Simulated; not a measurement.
Reaction: H5BSiO (SMILES BO[SiH3]) → H2BO (SMILES [O]B, doublet) + SiH3 (SMILES [SiH3], doublet) (the O-Si bond breaks)
Each species at its own B3LYP-D3(BJ)/def2-TZVP minimum.

Property: bond dissociation energy (electronic), in kcal/mol. Radicals and triplets start from unrestricted determinants; spin-orbit coupling is neglected. CBS(X,Y): correlation extrapolated as X^-3, Hartree-Fock from the larger set. A bracket is a step between two methods taken in the basis named. The functionals are non-relativistic, so their misses hold any scalar relativity. '+ core + X2C': CCSD(T) terms for core correlation (cc-pwCVTZ, 1s frozen past Ne) and scalar relativity (cc-pVTZ-DK).

CCSD(T)/CBS(cc-pV(T+d)Z,cc-pV(Q+d)Z) + [CCSDT(Q) - CCSD(T)]/cc-pV(D+d)Z + core + X2C gives 111.5 kcal/mol.

Problem. How far off this value is PBE/def2-TZVPD, in which direction, and which of these levels come nearer: r2SCAN/def2-TZVPD, B3LYP/def2-TZVPD, PBE0/def2-TZVPD, CCSD(T)/CBS(cc-pV(T+d)Z,cc-pV(Q+d)Z) + core + X2C?

Solution. PBE gives 96.1 kcal/mol, 15.4 kcal/mol below it. Differences of the others: r2SCAN/def2-TZVPD -12.6; B3LYP/def2-TZVPD -10.7; PBE0/def2-TZVPD -10.1; CCSD(T)/CBS(cc-pV(T+d)Z,cc-pV(Q+d)Z) + core + X2C 0.6 kcal/mol. Nearer than PBE: r2SCAN/def2-TZVPD, B3LYP/def2-TZVPD, PBE0/def2-TZVPD, CCSD(T)/CBS(cc-pV(T+d)Z,cc-pV(Q+d)Z) + core + X2C.
